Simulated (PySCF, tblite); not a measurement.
# CH3P: deprotonation, part 3 of 3

tblite 0.8.0 and PySCF 2.14.0. Atoms count from 0.

## 22. Deprotonation: CCSD(T)/ma-def2-TZVP

This step combines the energies above: geometries from PBE0-D3(BJ)/ma-def2-SVP, zero-point and thermal terms from PBE0-D3(BJ)/ma-def2-SVP.

What the job is given:

```
{"job": {"kind": "ac", "geom": {"xc": "PBE0", "basis": "ma-def2-SVP", "d3": "d3bj", "grid": 1}, "hess": 1, "level": {"xc": "CCSD(T)", "basis": "ma-def2-TZVP"}}, "charge": 0, "multiplicity": 1}
C     -0.540559    -0.025962    -0.007988
P      0.945253    -0.783213     0.029799
H     -1.451018    -0.635473     0.013341
H     -0.697216     1.056723    -0.053333
H      1.763687     0.395312    -0.015600
```

Output (the driver's rows laid out field by field):

```text
deprotonation site by site, CCSD(T)/ma-def2-TZVP // PBE0-D3(BJ)/ma-def2-SVP

row 1
  formula                 CH2P
  charge                  -1
  multiplicity            1
  smiles                  C=[P-]
  kept                    yes
  pieces                  1
  point_group             C2v
  atom                    1
  element                 P
  electronic              1575.96
  enthalpy                1554.17
  free_energy             1524.86
  share_gas               1.0

row 2
  formula                 CH2P
  charge                  -1
  multiplicity            1
  smiles                  [CH-]=P
  kept                    yes
  pieces                  1
  point_group             Cs
  atom                    0
  element                 C
  electronic              1659.72
  enthalpy                1627.73
  free_energy             1595.93
  share_gas               3.541e-13
```

Wall time 29 s (1 thread of Arm Neoverse V2, shared host); peak memory 0.5 GiB.

Energy needed to remove a proton (kJ/mol, gas phase, 298 K for the thermal columns):

| site | product | electronic | enthalpy | free energy |
| --- | --- | --- | --- | --- |
| P1 | C=[P-] | 1576.0 | 1554.2 | 1524.9 |
| C0 | [CH-]=P | 1659.7 | 1627.7 | 1595.9 |

## 23. Single point (CH3P): wavefunction

Geometry: PBE0-D3(BJ)/ma-def2-SVP.

What the job is given:

```
{"job": {"kind": "sp", "xc": "MP2", "basis": "ma-def2-TZVP", "grid": 2}, "charge": 0, "multiplicity": 1}
C     -0.540559    -0.025962    -0.007988
P      0.945253    -0.783213     0.029799
H     -1.451018    -0.635473     0.013341
H     -0.697216     1.056723    -0.053333
H      1.763687     0.395312    -0.015600
```

Method: wavefunction single point, frozen core, gas phase.

Log:

```text
final grid: 39256 points
cycle   1  E = -380.3086018254  dE = -1.004e-02  |g| = 2.350e-01  |ddm| = 1.514e+00
cycle   2  E = -380.3299470690  dE = -2.135e-02  |g| = 1.156e-01  |ddm| = 2.297e-01
cycle   3  E = -380.3336550908  dE = -3.708e-03  |g| = 4.215e-02  |ddm| = 1.186e-01
cycle   4  E = -380.3344451788  dE = -7.901e-04  |g| = 7.412e-03  |ddm| = 4.901e-02
cycle   5  E = -380.3344752872  dE = -3.011e-05  |g| = 1.851e-03  |ddm| = 1.369e-02
cycle   6  E = -380.3344788180  dE = -3.531e-06  |g| = 7.192e-04  |ddm| = 5.535e-03
cycle   7  E = -380.3344793067  dE = -4.887e-07  |g| = 2.696e-04  |ddm| = 2.097e-03
cycle   8  E = -380.3344793947  dE = -8.794e-08  |g| = 8.697e-05  |ddm| = 9.457e-04
cycle   9  E = -380.3344794036  dE = -8.971e-09  |g| = 1.706e-05  |ddm| = 3.600e-04
converged SCF energy = -380.3344794036
E(HF, exact integrals) = -380.3345093255
E(MP2) = -380.6417443667
```

Wall time 1 s (1 thread of Arm Neoverse V2, shared host).

## 24. Single point (CH2P−, C=[P-], multiplicity 1): wavefunction

Geometry: PBE0-D3(BJ)/ma-def2-SVP.

What the job is given:

```
{"job": {"kind": "sp", "xc": "MP2", "basis": "ma-def2-TZVP", "grid": 2}, "charge": -1, "multiplicity": 1}
C     -0.532812    -0.046542    -0.018048
P      0.996194    -0.766693     0.007326
H     -1.484347    -0.612240     0.015667
H     -0.700689     1.047009    -0.070646
```

Level: wavefunction single point, frozen core, gas phase.

Log:

```text
final grid: 33880 points
cycle   1  E = -379.6778920201  dE = -4.924e-02  |g| = 3.143e-01  |ddm| = 1.498e+00
cycle   2  E = -379.7169516700  dE = -3.906e-02  |g| = 1.926e-01  |ddm| = 9.166e-01
cycle   3  E = -379.7276136720  dE = -1.066e-02  |g| = 3.988e-02  |ddm| = 3.009e-01
cycle   4  E = -379.7286436960  dE = -1.030e-03  |g| = 2.021e-02  |ddm| = 9.674e-02
cycle   5  E = -379.7288786529  dE = -2.350e-04  |g| = 6.227e-03  |ddm| = 5.167e-02
cycle   6  E = -379.7289236421  dE = -4.499e-05  |g| = 3.250e-03  |ddm| = 2.706e-02
cycle   7  E = -379.7289348065  dE = -1.116e-05  |g| = 8.456e-04  |ddm| = 1.625e-02
cycle   8  E = -379.7289357304  dE = -9.239e-07  |g| = 2.093e-04  |ddm| = 3.241e-03
cycle   9  E = -379.7289358029  dE = -7.250e-08  |g| = 4.769e-05  |ddm| = 1.017e-03
cycle  10  E = -379.7289358068  dE = -3.945e-09  |g| = 1.089e-05  |ddm| = 3.064e-04
converged SCF energy = -379.7289358068
E(HF, exact integrals) = -379.7289623047
E(MP2) = -380.0462126669
```

Wall time 0.8 s (1 thread of Arm Neoverse V2, shared host).

## 25. Single point (CH₂P−, [CH-]=P, multiplicity 1): wavefunction

Geometry: PBE0-D3(BJ)/ma-def2-SVP.

What the job is given:

```
{"job": {"kind": "sp", "xc": "MP2", "basis": "ma-def2-TZVP", "grid": 2}, "charge": -1, "multiplicity": 1}
C     -0.642739    -0.081653    -0.010844
P      0.913820    -0.718800     0.004950
H     -0.665215     1.031013    -0.050691
H      1.891329     0.414030    -0.039628
```

Level: wavefunction single point, frozen core, gas phase.

Log:

```text
final grid: 33880 points
cycle   1  E = -379.6625005133  dE = -1.271e-01  |g| = 2.543e-01  |ddm| = 1.607e+00
cycle   2  E = -379.6898906153  dE = -2.739e-02  |g| = 1.372e-01  |ddm| = 6.552e-01
cycle   3  E = -379.6961268840  dE = -6.236e-03  |g| = 4.586e-02  |ddm| = 2.271e-01
cycle   4  E = -379.6975548257  dE = -1.428e-03  |g| = 1.768e-02  |ddm| = 1.052e-01
cycle   5  E = -379.6977856386  dE = -2.308e-04  |g| = 6.666e-03  |ddm| = 4.705e-02
cycle   6  E = -379.6978545938  dE = -6.896e-05  |g| = 3.243e-03  |ddm| = 2.778e-02
cycle   7  E = -379.6978708643  dE = -1.627e-05  |g| = 9.663e-04  |ddm| = 1.660e-02
cycle   8  E = -379.6978720747  dE = -1.210e-06  |g| = 2.476e-04  |ddm| = 4.366e-03
cycle   9  E = -379.6978721850  dE = -1.102e-07  |g| = 8.777e-05  |ddm| = 1.278e-03
cycle  10  E = -379.6978721994  dE = -1.448e-08  |g| = 2.095e-05  |ddm| = 5.758e-04
cycle  11  E = -379.6978722002  dE = -7.219e-10  |g| = 4.766e-06  |ddm| = 1.707e-04
converged SCF energy = -379.6978722002
E(HF, exact integrals) = -379.6979078673
E(MP2) = -380.0102226360
```

Wall time 0.82 s (1 thread of Arm Neoverse V2, shared host).

## 26. Deprotonation: MP2/ma-def2-TZVP

This step combines the energies above: geometries from PBE0-D3(BJ)/ma-def2-SVP, zero-point and thermal terms from PBE0-D3(BJ)/ma-def2-SVP.

What the job is given:

```
{"job": {"kind": "ac", "geom": {"xc": "PBE0", "basis": "ma-def2-SVP", "d3": "d3bj", "grid": 1}, "hess": 1, "level": {"xc": "MP2", "basis": "ma-def2-TZVP"}}, "charge": 0, "multiplicity": 1}
C     -0.540559    -0.025962    -0.007988
P      0.945253    -0.783213     0.029799
H     -1.451018    -0.635473     0.013341
H     -0.697216     1.056723    -0.053333
H      1.763687     0.395312    -0.015600
```

Output (the driver's rows laid out field by field):

```text
deprotonation site by site, MP2/ma-def2-TZVP // PBE0-D3(BJ)/ma-def2-SVP

row 1
  formula                 CH2P
  charge                  -1
  multiplicity            1
  smiles                  C=[P-]
  kept                    yes
  pieces                  1
  point_group             C2v
  atom                    1
  element                 P
  electronic              1563.57
  enthalpy                1541.78
  free_energy             1512.47
  share_gas               1.0

row 2
  formula                 CH2P
  charge                  -1
  multiplicity            1
  smiles                  [CH-]=P
  kept                    yes
  pieces                  1
  point_group             Cs
  atom                    0
  element                 C
  electronic              1658.06
  enthalpy                1626.07
  free_energy             1594.27
  share_gas               4.669e-15
```

It took 2.8 s on 1 thread of Arm Neoverse V2, shared host.

Energy needed to remove a proton (kJ/mol, gas phase, 298 K for the thermal columns):

| site | product | electronic | enthalpy | free energy |
| --- | --- | --- | --- | --- |
| P1 | C=[P-] | 1563.6 | 1541.8 | 1512.5 |
| C0 | [CH-]=P | 1658.1 | 1626.1 | 1594.3 |

## 27. Single point (CH₃P): HF/ma-def2-TZVP

Geometry: PBE0-D3(BJ)/ma-def2-SVP.

What the job is given:

```
{"job": {"kind": "sp", "xc": "HF", "basis": "ma-def2-TZVP", "grid": 2}, "charge": 0, "multiplicity": 1}
C     -0.540559    -0.025962    -0.007988
P      0.945253    -0.783213     0.029799
H     -1.451018    -0.635473     0.013341
H     -0.697216     1.056723    -0.053333
H      1.763687     0.395312    -0.015600
```

Log:

```text
final grid: 39256 points
cycle   1  E = -380.3086018254  dE = -1.004e-02  |g| = 2.350e-01  |ddm| = 1.514e+00
cycle   2  E = -380.3299470690  dE = -2.135e-02  |g| = 1.156e-01  |ddm| = 2.297e-01
cycle   3  E = -380.3336550908  dE = -3.708e-03  |g| = 4.215e-02  |ddm| = 1.186e-01
cycle   4  E = -380.3344451788  dE = -7.901e-04  |g| = 7.412e-03  |ddm| = 4.901e-02
cycle   5  E = -380.3344752872  dE = -3.011e-05  |g| = 1.851e-03  |ddm| = 1.369e-02
cycle   6  E = -380.3344788180  dE = -3.531e-06  |g| = 7.192e-04  |ddm| = 5.535e-03
cycle   7  E = -380.3344793067  dE = -4.887e-07  |g| = 2.696e-04  |ddm| = 2.097e-03
cycle   8  E = -380.3344793947  dE = -8.794e-08  |g| = 8.697e-05  |ddm| = 9.457e-04
cycle   9  E = -380.3344794036  dE = -8.971e-09  |g| = 1.706e-05  |ddm| = 3.600e-04
converged SCF energy = -380.3344794036
```

Run time: 0.25 s. Hardware: 1 thread of Arm Neoverse V2, shared host.

## 28. Single point (CH₂P−, C=[P-], multiplicity 1): HF/ma-def2-TZVP

Geometry: PBE0-D3(BJ)/ma-def2-SVP.

What the job is given:

```
{"job": {"kind": "sp", "xc": "HF", "basis": "ma-def2-TZVP", "grid": 2}, "charge": -1, "multiplicity": 1}
C     -0.532812    -0.046542    -0.018048
P      0.996194    -0.766693     0.007326
H     -1.484347    -0.612240     0.015667
H     -0.700689     1.047009    -0.070646
```

Log:

```text
final grid: 33880 points
cycle   1  E = -379.6778920201  dE = -4.924e-02  |g| = 3.143e-01  |ddm| = 1.498e+00
cycle   2  E = -379.7169516700  dE = -3.906e-02  |g| = 1.926e-01  |ddm| = 9.166e-01
cycle   3  E = -379.7276136720  dE = -1.066e-02  |g| = 3.988e-02  |ddm| = 3.009e-01
cycle   4  E = -379.7286436960  dE = -1.030e-03  |g| = 2.021e-02  |ddm| = 9.674e-02
cycle   5  E = -379.7288786529  dE = -2.350e-04  |g| = 6.227e-03  |ddm| = 5.167e-02
cycle   6  E = -379.7289236421  dE = -4.499e-05  |g| = 3.250e-03  |ddm| = 2.706e-02
cycle   7  E = -379.7289348065  dE = -1.116e-05  |g| = 8.456e-04  |ddm| = 1.625e-02
cycle   8  E = -379.7289357304  dE = -9.239e-07  |g| = 2.093e-04  |ddm| = 3.241e-03
cycle   9  E = -379.7289358029  dE = -7.250e-08  |g| = 4.769e-05  |ddm| = 1.017e-03
cycle  10  E = -379.7289358068  dE = -3.945e-09  |g| = 1.089e-05  |ddm| = 3.064e-04
converged SCF energy = -379.7289358068
```

Run time: 0.23 s. Hardware: 1 thread of Arm Neoverse V2, shared host.

## 29. Single point (CH2P−, [CH-]=P, multiplicity 1): HF/ma-def2-TZVP

Geometry: PBE0-D3(BJ)/ma-def2-SVP.

What the job is given:

```
{"job": {"kind": "sp", "xc": "HF", "basis": "ma-def2-TZVP", "grid": 2}, "charge": -1, "multiplicity": 1}
C     -0.642739    -0.081653    -0.010844
P      0.913820    -0.718800     0.004950
H     -0.665215     1.031013    -0.050691
H      1.891329     0.414030    -0.039628
```

Log:

```text
final grid: 33880 points
cycle   1  E = -379.6625005133  dE = -1.271e-01  |g| = 2.543e-01  |ddm| = 1.607e+00
cycle   2  E = -379.6898906153  dE = -2.739e-02  |g| = 1.372e-01  |ddm| = 6.552e-01
cycle   3  E = -379.6961268840  dE = -6.236e-03  |g| = 4.586e-02  |ddm| = 2.271e-01
cycle   4  E = -379.6975548257  dE = -1.428e-03  |g| = 1.768e-02  |ddm| = 1.052e-01
cycle   5  E = -379.6977856386  dE = -2.308e-04  |g| = 6.666e-03  |ddm| = 4.705e-02
cycle   6  E = -379.6978545938  dE = -6.896e-05  |g| = 3.243e-03  |ddm| = 2.778e-02
cycle   7  E = -379.6978708643  dE = -1.627e-05  |g| = 9.663e-04  |ddm| = 1.660e-02
cycle   8  E = -379.6978720747  dE = -1.210e-06  |g| = 2.476e-04  |ddm| = 4.366e-03
cycle   9  E = -379.6978721850  dE = -1.102e-07  |g| = 8.777e-05  |ddm| = 1.278e-03
cycle  10  E = -379.6978721994  dE = -1.448e-08  |g| = 2.095e-05  |ddm| = 5.758e-04
cycle  11  E = -379.6978722002  dE = -7.219e-10  |g| = 4.766e-06  |ddm| = 1.707e-04
converged SCF energy = -379.6978722002
```

Wall time 0.24 s (1 thread of Arm Neoverse V2, shared host).

## 30. Deprotonation: HF/ma-def2-TZVP

This step combines the energies above: geometries from PBE0-D3(BJ)/ma-def2-SVP, zero-point and thermal terms from PBE0-D3(BJ)/ma-def2-SVP.

What the job is given:

```
{"job": {"kind": "ac", "geom": {"xc": "PBE0", "basis": "ma-def2-SVP", "d3": "d3bj", "grid": 1}, "hess": 1, "level": {"xc": "HF", "basis": "ma-def2-TZVP"}}, "charge": 0, "multiplicity": 1}
C     -0.540559    -0.025962    -0.007988
P      0.945253    -0.783213     0.029799
H     -1.451018    -0.635473     0.013341
H     -0.697216     1.056723    -0.053333
H      1.763687     0.395312    -0.015600
```

Output (the driver's rows laid out field by field):

```text
deprotonation site by site, HF/ma-def2-TZVP // PBE0-D3(BJ)/ma-def2-SVP

row 1
  formula                 CH2P
  charge                  -1
  multiplicity            1
  smiles                  C=[P-]
  kept                    yes
  pieces                  1
  point_group             C2v
  atom                    1
  element                 P
  electronic              1589.85
  enthalpy                1568.07
  free_energy             1538.76
  share_gas               1.0

row 2
  formula                 CH2P
  charge                  -1
  multiplicity            1
  smiles                  [CH-]=P
  kept                    yes
  pieces                  1
  point_group             Cs
  atom                    0
  element                 C
  electronic              1671.41
  enthalpy                1639.42
  free_energy             1607.62
  share_gas               8.635e-13
```

Run time: 0.82 s. Hardware: 1 thread of Arm Neoverse V2, shared host.

Energy needed to remove a proton (kJ/mol, gas phase, 298 K for the thermal columns):

| site | product | electronic | enthalpy | free energy |
| --- | --- | --- | --- | --- |
| P1 | C=[P-] | 1589.8 | 1568.1 | 1538.8 |
| C0 | [CH-]=P | 1671.4 | 1639.4 | 1607.6 |

## 31. What came out

What follows sums up all 3 parts.

| quantity | value |
| --- | --- |
| strongest single infrared mode (GFN2-xTB) | 2202 cm⁻¹, 210 km/mol |
| zero-point energy (GFN2-xTB) | 20.4 kcal/mol |
| point group | Cs |
| rotational constants (main isotopes) | 137.10, 16.42, 14.66 GHz |
| surface potential, least and greatest | -0.59 V and 1.10 V |
| ΔH of deprotonation, P1 (PBE0-D3(BJ)/ma-def2-TZVP) | 1553.1 kJ/mol |
| ΔH of deprotonation, C0 (PBE0-D3(BJ)/ma-def2-TZVP) | 1627.1 kJ/mol |
| ΔH of deprotonation, P1 (CCSD(T)/ma-def2-TZVP) | 1554.2 kJ/mol |
| ΔH of deprotonation, C0 (CCSD(T)/ma-def2-TZVP) | 1627.7 kJ/mol |
| ΔH of deprotonation, P1 (MP2/ma-def2-TZVP) | 1541.8 kJ/mol |
| ΔH of deprotonation, C0 (MP2/ma-def2-TZVP) | 1626.1 kJ/mol |
| ΔH of deprotonation, P1 (HF/ma-def2-TZVP) | 1568.1 kJ/mol |
| ΔH of deprotonation, C0 (HF/ma-def2-TZVP) | 1639.4 kJ/mol |

**Reading.** No mode is imaginary among the 9: a minimum at this level. The strongest single mode, at 2202 cm⁻¹, moves mainly H4. GFN2-xTB is a fitted tight-binding method: band positions and strengths are rough. Its intensities can rank the bands wrongly. Relaxing lowered the energy by 0.021 eV in 3 steps; the close pair that moved most is P1–H4, from 1.408 to 1.436 Å (PBE0/ma-def2-SVP). By nearest atom (PBE0/ma-def2-TZVP), the HOMO sits on P1 42 %; C0 42 % and the LUMO on P1 47 %; C0 29 %. At PBE0-D3(BJ)/ma-def2-TZVP the ΔH of deprotonation runs from 1553.1 kJ/mol (P1) to 1627.1 kJ/mol (C0). At CCSD(T)/ma-def2-TZVP the ΔH of deprotonation runs from 1554.2 kJ/mol (P1) to 1627.7 kJ/mol (C0). At MP2/ma-def2-TZVP the ΔH of deprotonation runs from 1541.8 kJ/mol (P1) to 1626.1 kJ/mol (C0). At HF/ma-def2-TZVP the ΔH of deprotonation runs from 1568.1 kJ/mol (P1) to 1639.4 kJ/mol (C0).
